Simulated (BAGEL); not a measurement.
**C4H9F (1-fluorobutane) at HF/3-21G (density fitting with cc-pvqz-jkfit)**

Aim: the energy change on altering one bond length of C4H9F (1-fluorobutane) at HF/3-21G (density fitting with cc-pvqz-jkfit), from 2 runs. 

The results are computed with BAGEL 1.2.2.

5 further runs of the same task are left out: 4 that didn't finish, 1 set aside as unsound or not needed. Runs told in other sessions of the task aren't counted.

## (1) The structure to begin with

The species is C4H9F (14 atoms), meant as a singlet with charge 0. As SMILES, `CCCCF`. Geometry: relaxed at PBE0-D4/def2-TZVP. This is one conformer, not always the lowest.

Bond lengths: C1–C2 1.521 Å, C2–C3 1.524 Å, C3–C4 1.508 Å, C4–F5 1.386 Å, C1–H6 1.092 Å, C1–H7 1.094 Å, C1–H8 1.092 Å, C2–H9 1.094 Å, C2–H10 1.096 Å, C3–H11 1.095 Å, C3–H12 1.094 Å, C4–H13 1.094 Å, C4–H14 1.096 Å. Some angles: C1–C2–C3 114.2°, C2–C3–C4 113.1°, C3–C4–F5 110.1°, C1–C2–H9 109.1°, C1–C2–H10 109.6°, C3–C2–H9 108.3°, C3–C2–H10 109.4°, C2–C1–H6 111.0°, C2–C1–H7 111.0°, C2–C1–H8 112.2°.

## (2) The energy at HF/3-21G (density fitting with cc-pvqz-jkfit)

Input file hf.json:

```json
{ "bagel": [

{
  "title": "molecule",
  "basis": "3-21g",
  "df_basis": "cc-pvqz-jkfit",
  "angstrom": "true",
  "geometry": [
    { "atom": "C", "xyz": [      -1.462120,      -0.659550,      -0.456040 ] },
    { "atom": "C", "xyz": [      -0.009050,      -0.512810,      -0.881930 ] },
    { "atom": "C", "xyz": [       0.720660,       0.653560,      -0.225970 ] },
    { "atom": "C", "xyz": [       0.875670,       0.491860,       1.265500 ] },
    { "atom": "F", "xyz": [       1.615220,       1.543050,       1.783150 ] },
    { "atom": "H", "xyz": [      -1.956770,      -1.455360,      -1.017060 ] },
    { "atom": "H", "xyz": [      -2.017560,       0.265850,      -0.633550 ] },
    { "atom": "H", "xyz": [      -1.558110,      -0.903360,       0.604550 ] },
    { "atom": "H", "xyz": [       0.034600,      -0.378220,      -1.966670 ] },
    { "atom": "H", "xyz": [       0.531960,      -1.443270,      -0.673530 ] },
    { "atom": "H", "xyz": [       0.188590,       1.589580,      -0.427380 ] },
    { "atom": "H", "xyz": [       1.719820,       0.755940,      -0.660170 ] },
    { "atom": "H", "xyz": [      -0.088490,       0.489070,       1.781690 ] },
    { "atom": "H", "xyz": [       1.405570,      -0.436330,       1.507400 ] }
  ]
},

{
  "title": "hf"
},

{
  "title": "print",
  "file": "orbitals.molden",
  "orbitals": "true"
}

]}
```

On the command line:

```sh
$ BAGEL_NUM_THREADS=1 BAGEL hf.json > hf.out
```

The program printed:

```text
* using 1 threads per process

  ===============================================================
  ===============================================================

  *** Geometry ***

  { "atom" : "C", "xyz" : [     -2.763006,     -1.246369,     -0.861791 ] },
  { "atom" : "C", "xyz" : [     -0.017102,     -0.969070,     -1.666606 ] },
  { "atom" : "C", "xyz" : [      1.361850,      1.235049,     -0.427021 ] },
  { "atom" : "C", "xyz" : [      1.654776,      0.929481,      2.391448 ] },
  { "atom" : "F", "xyz" : [      3.052323,      2.915942,      3.369665 ] },
  { "atom" : "H", "xyz" : [     -3.697759,     -2.750232,     -1.921965 ] },
  { "atom" : "H", "xyz" : [     -3.812636,      0.502384,     -1.197236 ] },
  { "atom" : "H", "xyz" : [     -2.944401,     -1.707103,      1.142434 ] },
  { "atom" : "H", "xyz" : [      0.065385,     -0.714732,     -3.716468 ] },
  { "atom" : "H", "xyz" : [      1.005259,     -2.727385,     -1.272787 ] },
  { "atom" : "H", "xyz" : [      0.356383,      3.003871,     -0.807631 ] },
  { "atom" : "H", "xyz" : [      3.249989,      1.428520,     -1.247540 ] },
  { "atom" : "H", "xyz" : [     -0.167222,      0.924208,      3.366906 ] },
  { "atom" : "H", "xyz" : [      2.656142,     -0.824544,      2.848573 ] },

  Number of auxiliary basis functions:      989

  Since a DF basis is specified, we compute 2- and 3-index integrals:
    o Being stored without compression. Storage requirement is 0.031 GB

  Number of basis functions:       63
  Number of electrons      :       42

    * METHOD: MOLECULE                             1.24

  *** RHF ***

  === Nuclear Repulsion ===
   185.9619341480

      * DIIS with orbital gradients will be used.

  === RHF iteration (3-21g) ===
      0       -254.63435647          0.01863780           0.15
      1       -254.72847700          0.00766230           0.15
      2       -254.74442489          0.00179580           0.16
      3       -254.74551186          0.00031272           0.15
      4       -254.74555134          0.00008464           0.14
      5       -254.74555609          0.00001581           0.14
      6       -254.74555627          0.00000517           0.16
      7       -254.74555628          0.00000134           0.16
      8       -254.74555628          0.00000015           0.15
      9       -254.74555628          0.00000005           0.15
     10       -254.74555628          0.00000002           0.15
     11       -254.74555628          0.00000001           0.15
    * SCF iteration converged.

    * Permanent dipole moment:
           (    0.479412,     0.639331,     0.449431) a.u.

    * METHOD: HF                                   2.15

    * METHOD: PRINT                                0.01

  ===============================================================
```

It took 3.6 s on 1 thread of Arm Neoverse V1, shared host; peak memory 0.16 GiB.

## (3) The distorted shape

Input file input.json:

```json
{ "bagel" : [

{
  "title" : "molecule",
  "basis" : "3-21g",
  "df_basis" : "cc-pvqz-jkfit",
  "angstrom" : true,
  "geometry" : [
    { "atom" : "C", "xyz" : [      -1.612030,      -0.674911,      -0.390894 ] },
    { "atom" : "C", "xyz" : [      -0.158960,      -0.528171,      -0.816784 ] },
    { "atom" : "C", "xyz" : [       0.570750,       0.638199,      -0.160824 ] },
    { "atom" : "C", "xyz" : [       0.725760,       0.476499,       1.330646 ] },
    { "atom" : "F", "xyz" : [       1.465310,       1.527689,       1.848296 ] },
    { "atom" : "H", "xyz" : [      -2.106680,      -1.470721,      -0.951914 ] },
    { "atom" : "H", "xyz" : [      -2.167470,       0.250489,      -0.568404 ] },
    { "atom" : "H", "xyz" : [      -1.708020,      -0.918721,       0.669696 ] },
    { "atom" : "H", "xyz" : [      -0.115310,      -0.393581,      -1.901524 ] },
    { "atom" : "H", "xyz" : [       0.382050,      -1.458631,      -0.608384 ] },
    { "atom" : "H", "xyz" : [       0.038680,       1.574219,      -0.362234 ] },
    { "atom" : "H", "xyz" : [       1.719820,       0.755940,      -0.660170 ] },
    { "atom" : "H", "xyz" : [      -0.238400,       0.473709,       1.846836 ] },
    { "atom" : "H", "xyz" : [       1.255660,      -0.451691,       1.572546 ] }
  ]
},

{ "title" : "hf" },

{ "title" : "print", "file" : "orbitals.molden", "orbitals" : true }

]}
```

On the command line:

```sh
$ BAGEL_NUM_THREADS=1 BAGEL input.json > input.out
```

The program printed:

```text
* using 1 threads per process

  ===============================================================
  ===============================================================

  *** Geometry ***

  { "atom" : "C", "xyz" : [     -3.046295,     -1.275397,     -0.738683 ] },
  { "atom" : "C", "xyz" : [     -0.300391,     -0.998099,     -1.543498 ] },
  { "atom" : "C", "xyz" : [      1.078561,      1.206021,     -0.303913 ] },
  { "atom" : "C", "xyz" : [      1.371488,      0.900453,      2.514557 ] },
  { "atom" : "F", "xyz" : [      2.769035,      2.886914,      3.492773 ] },
  { "atom" : "H", "xyz" : [     -3.981048,     -2.779260,     -1.798857 ] },
  { "atom" : "H", "xyz" : [     -4.095925,      0.473356,     -1.074128 ] },
  { "atom" : "H", "xyz" : [     -3.227690,     -1.736131,      1.265542 ] },
  { "atom" : "H", "xyz" : [     -0.217904,     -0.743760,     -3.593360 ] },
  { "atom" : "H", "xyz" : [      0.721970,     -2.756413,     -1.149679 ] },
  { "atom" : "H", "xyz" : [      0.073095,      2.974843,     -0.684523 ] },
  { "atom" : "H", "xyz" : [      3.249989,      1.428520,     -1.247540 ] },
  { "atom" : "H", "xyz" : [     -0.450511,      0.895180,      3.490014 ] },
  { "atom" : "H", "xyz" : [      2.372854,     -0.853572,      2.971681 ] },

  Number of auxiliary basis functions:      989

  Since a DF basis is specified, we compute 2- and 3-index integrals:
    o Being stored without compression. Storage requirement is 0.031 GB

  Number of basis functions:       63
  Number of electrons      :       42

    * METHOD: MOLECULE                             1.21

  *** RHF ***

  === Nuclear Repulsion ===
   185.2705909766

      * DIIS with orbital gradients will be used.

  === RHF iteration (3-21g) ===
      0       -254.62039630          0.01853780           0.14
      1       -254.71387437          0.00768050           0.14
      2       -254.72994742          0.00180787           0.15
      3       -254.73106160          0.00031341           0.14
      4       -254.73110137          0.00008835           0.14
      5       -254.73110641          0.00001670           0.14
      6       -254.73110660          0.00000549           0.15
      7       -254.73110662          0.00000139           0.14
      8       -254.73110662          0.00000015           0.14
      9       -254.73110662          0.00000005           0.14
     10       -254.73110662          0.00000002           0.15
     11       -254.73110662          0.00000001           0.14
    * SCF iteration converged.

    * Permanent dipole moment:
           (    0.534385,     0.655151,     0.427010) a.u.

    * METHOD: HF                                   2.00

    * METHOD: PRINT                                0.01

  ===============================================================
```

Wall time 3.6 s (1 thread of Arm Neoverse V1, shared host); peak memory 0.16 GiB.

## (4) Outcome

Level: HF/3-21G (density fitting with cc-pvqz-jkfit).

| quantity | value |
| --- | --- |
| first shape: total energy | -254.74556 Eh |
| first shape: dipole moment | 2.33 D |
| first shape: HOMO energy | -12.52 eV |
| first shape: LUMO energy | 6.76 eV |
| first shape: HOMO–LUMO gap | 19.28 eV |
| distorted shape: total energy | -254.73111 Eh |
| distorted shape: dipole moment | 2.41 D |
| distorted shape: HOMO energy | -12.29 eV |
| distorted shape: LUMO energy | 6.48 eV |
| distorted shape: HOMO–LUMO gap | 18.78 eV |
| energy change with the C3–H12 bond stretched from 1.094 to 1.258 Å | 0.393 eV |

What this shows: With the C3–H12 bond stretched from 1.094 to 1.258 Å the energy rises by 0.39 eV (9.1 kcal/mol). The first shape isn't relaxed at this level, so the change isn't measured from a minimum.
